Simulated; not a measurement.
Input for the program: R-PBE/def2-TZVPPD on SiH4 (SMILES [SiH4]) with ghost functions, monomers drawn apart or pushed together. Files ending in .json are basis or fitting sets from the Basis Set Exchange.

Input:
```yaml
crystal:
  periodic: [false, false, false]
  atoms:
    - {symbol: Si, position_ang: [-0.08844837, 0.05609210, 0.07425440]}
    - {symbol: H, position_ang: [0.20433039, -1.17421800, 0.84566938]}
    - {symbol: H, position_ang: [-1.31282739, 0.69460376, 0.60054249]}
    - {symbol: H, position_ang: [-0.29472636, -0.31395754, -1.34560938]}
    - {symbol: H, position_ang: [1.05693863, 0.98628997, 0.17453923]}
basis:
  gaussian:
    orbitals: def2-TZVPPD.json
    ghost_atoms:
      - {symbol: F, position_ang: [0.34012841, 0.54449356, 4.60894126]}
      - {symbol: C, position_ang: [-0.08741248, -0.57541510, 5.26040502]}
      - {symbol: F, position_ang: [-1.44369938, -0.63495089, 5.16819228]}
      - {symbol: H, position_ang: [0.19049346, -0.49148402, 6.31207900]}
      - {symbol: H, position_ang: [0.33694030, -1.44911372, 4.76446081]}
hamiltonian:
  xc: {name: PBE}
scf: {lower_state_search: off}
```

Output:

```
Functional definition: PBE
[...]
these checks for a lower state are left out or cut short: stability, starts, cluster_reference, orbital_swaps, neighbouring_geometries, increment
integrals: 0.17 GiB planned
1185 factors; their error is unknown
mean field: 1.17 GiB planned
mean field evaluation 1: about -7937.3033 eV, gradient 1.4e1 eV
mean field evaluation 2: about -7937.9186 eV, gradient 8.1e0 eV
mean field evaluation 4: about -7938.1667 eV, gradient 1.4e-1 eV
mean field evaluation 8: about -7938.1518 eV, gradient 2.7e-1 eV
mean field -7938.15192987 eV, -291.7217027501 hartree, gradient 8.9e-6 eV, S^2 0.000000; 0 other end points of the search recorded, 0 dependent functions left out
reference -7938.15196782 eV, -291.7217041446 hartree; 9, 9 occupied and 258, 258 virtual orbitals, 1185 factors
Total energy: -7938.15196782 eV, -291.7217041446 hartree
Checks for a lower state left out: stability, starts, cluster_reference, orbital_swaps, neighbouring_geometries, increment
```

The calculation finished and met its thresholds.

Cost: around 2.4 core-seconds (rough).
